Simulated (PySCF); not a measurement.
# PH3: NMR shifts at several levels of theory

How much do the NMR shifts of PH3 (`P`) depend on the level of theory, and what does each level cost?

Computed with PySCF 2.14.0, with density-fitted response routines of our own, on a single molecule in the gas phase. Atoms are numbered from 0 throughout.

### 1 Starting geometry

4 atoms, charge 0, multiplicity 1; geometry from: GFN2-xTB.

Bonds of the start (Å): P0–H1 1.39, P0–H2 1.39, P0–H3 1.39.

### 2 Shielding tensors: WP04/ANO-RCC-VDZP

The job: settings as JSON, then the geometry in Å.

```
{"job": {"kind": "nmr", "xc": "WP04", "basis": "ANO-RCC-VDZP", "pop": false}, "charge": 0, "multiplicity": 1}
P     -0.001477     0.003466     0.570380
H     -0.558658     1.008622    -0.205648
H      1.158342    -0.016325    -0.189555
H     -0.587973    -0.990990    -0.198030
```

Level: GIAO WP04/ANO-RCC-VDZP NMR shielding, non-relativistic, gas phase.

Launch:

```
$ OMP_NUM_THREADS=1 python probes_run.py task.json out
```

The driver reads the jobs from task.json and runs them one after another.

What it wrote:

```text
coarse grid: 3488 points
cycle   1  E = -346.6817591636  dE = -1.299e-01  |g| = 1.096e-01  |ddm| = 2.279e+00
cycle   2  E = -346.6845163390  dE = -2.757e-03  |g| = 8.963e-02  |ddm| = 2.954e-01
cycle   3  E = -346.6874582928  dE = -2.942e-03  |g| = 7.418e-03  |ddm| = 1.214e-01
cycle   4  E = -346.6874788765  dE = -2.058e-05  |g| = 3.382e-03  |ddm| = 1.375e-02
cycle   5  E = -346.6874837818  dE = -4.905e-06  |g| = 5.278e-05  |ddm| = 4.156e-03
final grid: 28048 points
cycle   6  E = -346.6874189129  dE = -9.516e-07  |g| = 2.163e-04  |ddm| = 4.272e-03
cycle   7  E = -346.6874189198  dE = -6.919e-09  |g| = 1.952e-04  |ddm| = 6.109e-04
cycle   8  E = -346.6874189354  dE = -1.560e-08  |g| = 8.261e-06  |ddm| = 2.832e-04
cycle   9  E = -346.6874189354  dE = -2.501e-11  |g| = 1.018e-06  |ddm| = 1.844e-05
converged SCF energy = -346.6874189354

GIAO shielding tensors (ppm)
atom      isotropic    diamagn.    paramagn.     s11        s22        s33       span
  0 P      632.267     974.141    -341.874    609.812    643.472    643.518     33.706
  1 H       30.812      31.630      -0.818     26.548     27.929     37.959     11.411
  2 H       30.812      31.627      -0.815     26.548     27.929     37.959     11.411
  3 H       30.810      31.628      -0.818     26.546     27.927     37.956     11.410
```

It took 1.2 s on 1 thread of Intel Xeon at 2.30GHz, shared host.

The references, computed at this level on geometries of the same kind, shield at (ppm): 1H TMS 32.08, 31P PH3 632.3. Their shielding less the atom's gives the shift. The references are single molecules in the gas phase, so shifts against H2O, NH3, PH3, H3PO4 or CFCl3 are not on the usual liquid scales and can be off by tens of ppm. This molecule is itself the reference for 31P, where its shift is zero by definition. Atoms listed in one row are averaged.

| atoms | environment | σ (ppm) | δ (ppm) |
| --- | --- | --- | --- |
| H1, H2, H3 | hydrogen on a phosphorus | 30.81 | 1.27 |
| P0 | phosphorus bonded to 3 H | 632.3 | 0.0 |

### 3 Shielding tensors: B97-2/ANO-RCC-VDZP

The job: settings as JSON, then the geometry in Å.

```
{"job": {"kind": "nmr", "xc": "B97-2", "basis": "ANO-RCC-VDZP", "pop": false}, "charge": 0, "multiplicity": 1}
P     -0.001477     0.003466     0.570380
H     -0.558658     1.008622    -0.205648
H      1.158342    -0.016325    -0.189555
H     -0.587973    -0.990990    -0.198030
```

With the program's defaults for keys left out, this is: GIAO B97-2/ANO-RCC-VDZP NMR shielding, non-relativistic, gas phase.

What it wrote:

```text
coarse grid: 3488 points
cycle   1  E = -342.9745473262  dE = -1.297e-01  |g| = 6.731e-02  |ddm| = 2.227e+00
cycle   2  E = -342.9758062414  dE = -1.259e-03  |g| = 5.216e-02  |ddm| = 1.811e-01
cycle   3  E = -342.9767854604  dE = -9.792e-04  |g| = 3.597e-03  |ddm| = 7.081e-02
cycle   4  E = -342.9767901244  dE = -4.664e-06  |g| = 1.842e-03  |ddm| = 7.936e-03
final grid: 28048 points
cycle   5  E = -342.9787731796  dE = -2.200e-06  |g| = 2.006e-03  |ddm| = 7.327e-03
cycle   6  E = -342.9787736350  dE = -4.555e-07  |g| = 1.747e-03  |ddm| = 5.233e-03
cycle   7  E = -342.9787748399  dE = -1.205e-06  |g| = 2.445e-05  |ddm| = 2.354e-03
cycle   8  E = -342.9787748402  dE = -2.542e-10  |g| = 7.636e-06  |ddm| = 4.321e-05
converged SCF energy = -342.9787748402

GIAO shielding tensors (ppm)
atom      isotropic    diamagn.    paramagn.     s11        s22        s33       span
  0 P      670.915     974.421    -303.506    635.496    688.603    688.645     53.149
  1 H       30.456      30.838      -0.382     26.007     27.237     38.122     12.115
  2 H       30.455      30.835      -0.380     26.007     27.237     38.122     12.115
  3 H       30.453      30.836      -0.383     26.005     27.236     38.119     12.114
```

Wall time 0.84 s (1 thread of Intel Xeon at 2.30GHz, shared host).

Key values: δ P0 0.0, H1 1.42 ppm (means over like atoms).

### 4 Nuclear shieldings: BHandHLYP/ANO-RCC-VDZP

The job: settings as JSON, then the geometry in Å.

```
{"job": {"kind": "nmr", "xc": "BHandHLYP", "basis": "ANO-RCC-VDZP", "pop": false}, "charge": 0, "multiplicity": 1}
P     -0.001477     0.003466     0.570380
H     -0.558658     1.008622    -0.205648
H      1.158342    -0.016325    -0.189555
H     -0.587973    -0.990990    -0.198030
```

Method: GIAO BHandHLYP/ANO-RCC-VDZP NMR shielding, non-relativistic, gas phase.

What it wrote:

```text
coarse grid: 3488 points
cycle   1  E = -342.9505525594  dE = -1.567e-01  |g| = 7.678e-02  |ddm| = 2.217e+00
cycle   2  E = -342.9539715702  dE = -3.419e-03  |g| = 3.079e-02  |ddm| = 1.589e-01
cycle   3  E = -342.9543309285  dE = -3.594e-04  |g| = 8.316e-03  |ddm| = 4.402e-02
cycle   4  E = -342.9543706579  dE = -3.973e-05  |g| = 8.886e-04  |ddm| = 1.706e-02
cycle   5  E = -342.9543710966  dE = -4.387e-07  |g| = 2.088e-04  |ddm| = 1.925e-03
final grid: 28048 points
cycle   6  E = -342.9541872759  dE = -2.413e-07  |g| = 3.286e-04  |ddm| = 1.935e-03
cycle   7  E = -342.9541873043  dE = -2.845e-08  |g| = 1.531e-04  |ddm| = 6.262e-04
cycle   8  E = -342.9541873125  dE = -8.221e-09  |g| = 1.198e-05  |ddm| = 2.011e-04
cycle   9  E = -342.9541873126  dE = -8.100e-11  |g| = 3.479e-06  |ddm| = 3.211e-05
converged SCF energy = -342.9541873126

GIAO shielding tensors (ppm)
atom      isotropic    diamagn.    paramagn.     s11        s22        s33       span
  0 P      669.515     973.797    -304.282    636.927    685.788    685.829     48.903
  1 H       30.485      30.945      -0.460     26.063     27.209     38.183     12.120
  2 H       30.485      30.943      -0.458     26.063     27.209     38.183     12.120
  3 H       30.483      30.943      -0.460     26.061     27.207     38.180     12.119
```

Wall time 0.83 s (1 thread of Intel Xeon at 2.30GHz, shared host).

In short: δ P0 0.0, H1 1.45 ppm (means over like atoms).

### 5 Shielding tensors: CAM-B3LYP/ANO-RCC-VDZP

The job: settings as JSON, then the geometry in Å.

```
{"job": {"kind": "nmr", "xc": "CAM-B3LYP", "basis": "ANO-RCC-VDZP", "pop": false}, "charge": 0, "multiplicity": 1}
P     -0.001477     0.003466     0.570380
H     -0.558658     1.008622    -0.205648
H      1.158342    -0.016325    -0.189555
H     -0.587973    -0.990990    -0.198030
```

Method: GIAO CAM-B3LYP/ANO-RCC-VDZP NMR shielding, non-relativistic, gas phase.

What it wrote:

```text
coarse grid: 3488 points
cycle   1  E = -342.9607574626  dE = -1.611e-01  |g| = 7.406e-02  |ddm| = 2.220e+00
cycle   2  E = -342.9637836186  dE = -3.026e-03  |g| = 3.493e-02  |ddm| = 1.591e-01
cycle   3  E = -342.9642278227  dE = -4.442e-04  |g| = 6.550e-03  |ddm| = 4.326e-02
cycle   4  E = -342.9642585595  dE = -3.074e-05  |g| = 1.316e-03  |ddm| = 1.743e-02
cycle   5  E = -342.9642594099  dE = -8.503e-07  |g| = 2.511e-04  |ddm| = 2.756e-03
final grid: 28048 points
cycle   6  E = -342.9642096744  dE = -2.844e-07  |g| = 3.700e-04  |ddm| = 1.988e-03
cycle   7  E = -342.9642097078  dE = -3.340e-08  |g| = 1.797e-04  |ddm| = 7.032e-04
cycle   8  E = -342.9642097187  dE = -1.085e-08  |g| = 1.395e-05  |ddm| = 2.260e-04
cycle   9  E = -342.9642097188  dE = -1.107e-10  |g| = 3.879e-06  |ddm| = 4.141e-05
converged SCF energy = -342.9642097188

GIAO shielding tensors (ppm)
atom      isotropic    diamagn.    paramagn.     s11        s22        s33       span
  0 P      673.485     974.241    -300.756    638.399    691.006    691.048     52.649
  1 H       30.430      30.839      -0.409     25.986     27.157     38.146     12.160
  2 H       30.429      30.836      -0.407     25.985     27.157     38.145     12.160
  3 H       30.427      30.837      -0.409     25.984     27.156     38.143     12.159
```

It took 1.1 s on 1 thread of Intel Xeon at 2.30GHz, shared host.

In short: δ P0 0.0, H1 1.39 ppm (means over like atoms).

### 6 Nuclear shieldings: wB97X-D/ANO-RCC-VDZP

The job: settings as JSON, then the geometry in Å.

```
{"job": {"kind": "nmr", "xc": "wB97X-D", "basis": "ANO-RCC-VDZP", "pop": false}, "charge": 0, "multiplicity": 1}
P     -0.001477     0.003466     0.570380
H     -0.558658     1.008622    -0.205648
H      1.158342    -0.016325    -0.189555
H     -0.587973    -0.990990    -0.198030
```

Level: GIAO wB97X-D/ANO-RCC-VDZP NMR shielding, non-relativistic, gas phase.

What it wrote:

```text
coarse grid: 3488 points
cycle   1  E = -342.9501856921  dE = -1.775e-01  |g| = 9.089e-02  |ddm| = 2.212e+00
cycle   2  E = -342.9546706328  dE = -4.485e-03  |g| = 3.872e-02  |ddm| = 1.739e-01
cycle   3  E = -342.9552306961  dE = -5.601e-04  |g| = 7.227e-03  |ddm| = 4.494e-02
cycle   4  E = -342.9552771592  dE = -4.646e-05  |g| = 1.883e-03  |ddm| = 2.281e-02
cycle   5  E = -342.9552791924  dE = -2.033e-06  |g| = 3.184e-04  |ddm| = 5.155e-03
final grid: 28048 points
cycle   6  E = -342.9590113743  dE = -7.754e-06  |g| = 1.060e-03  |ddm| = 9.307e-03
cycle   7  E = -342.9590118736  dE = -4.993e-07  |g| = 3.952e-04  |ddm| = 2.569e-03
cycle   8  E = -342.9590119399  dE = -6.628e-08  |g| = 1.026e-04  |ddm| = 4.883e-04
cycle   9  E = -342.9590119467  dE = -6.817e-09  |g| = 9.398e-06  |ddm| = 2.737e-04
cycle  10  E = -342.9590119468  dE = -9.368e-11  |g| = 2.829e-06  |ddm| = 5.719e-05
converged SCF energy = -342.9590119468

GIAO shielding tensors (ppm)
atom      isotropic    diamagn.    paramagn.     s11        s22        s33       span
  0 P      672.030     974.517    -302.487    636.074    689.984    690.033     53.959
  1 H       30.424      30.817      -0.393     25.964     27.156     38.151     12.188
  2 H       30.422      30.812      -0.389     25.963     27.154     38.150     12.187
  3 H       30.421      30.814      -0.393     25.961     27.154     38.149     12.187
```

Wall time 1.1 s (1 thread of Intel Xeon at 2.30GHz, shared host).

This run: δ P0 0.0, H1 1.46 ppm (means over like atoms).

### 7 Shielding tensors: LC-wPBE/ANO-RCC-VDZP

The job: settings as JSON, then the geometry in Å.

```
{"job": {"kind": "nmr", "xc": "LC-wPBE", "basis": "ANO-RCC-VDZP", "pop": false}, "charge": 0, "multiplicity": 1}
P     -0.001477     0.003466     0.570380
H     -0.558658     1.008622    -0.205648
H      1.158342    -0.016325    -0.189555
H     -0.587973    -0.990990    -0.198030
```

With the program's defaults for keys left out, this is: GIAO LC-wPBE/ANO-RCC-VDZP NMR shielding, non-relativistic, gas phase.

What it wrote:

```text
coarse grid: 3488 points
cycle   1  E = -342.8477153085  dE = -1.941e-01  |g| = 1.052e-01  |ddm| = 2.200e+00
cycle   2  E = -342.8542218856  dE = -6.507e-03  |g| = 3.433e-02  |ddm| = 1.601e-01
cycle   3  E = -342.8547670938  dE = -5.452e-04  |g| = 8.981e-03  |ddm| = 4.215e-02
cycle   4  E = -342.8548441209  dE = -7.703e-05  |g| = 2.225e-03  |ddm| = 2.499e-02
cycle   5  E = -342.8548473583  dE = -3.237e-06  |g| = 4.247e-04  |ddm| = 5.813e-03
final grid: 28048 points
cycle   6  E = -342.8606755416  dE = -4.036e-06  |g| = 1.031e-03  |ddm| = 5.701e-03
cycle   7  E = -342.8606758363  dE = -2.947e-07  |g| = 3.828e-04  |ddm| = 1.952e-03
cycle   8  E = -342.8606758804  dE = -4.403e-08  |g| = 6.400e-05  |ddm| = 3.677e-04
cycle   9  E = -342.8606758843  dE = -3.981e-09  |g| = 1.010e-05  |ddm| = 2.574e-04
cycle  10  E = -342.8606758844  dE = -8.407e-11  |g| = 1.895e-06  |ddm| = 3.682e-05
converged SCF energy = -342.8606758844

GIAO shielding tensors (ppm)
atom      isotropic    diamagn.    paramagn.     s11        s22        s33       span
  0 P      677.487     974.751    -297.264    642.098    695.161    695.203     53.106
  1 H       30.334      30.658      -0.323     25.821     26.977     38.205     12.384
  2 H       30.334      30.655      -0.322     25.820     26.976     38.205     12.384
  3 H       30.332      30.656      -0.324     25.818     26.975     38.202     12.384
```

Wall time 1.9 s (1 thread of Intel Xeon at 2.30GHz, shared host).

This run: δ P0 0.0, H1 1.49 ppm (means over like atoms).

(Continued in part 2 of 2.)
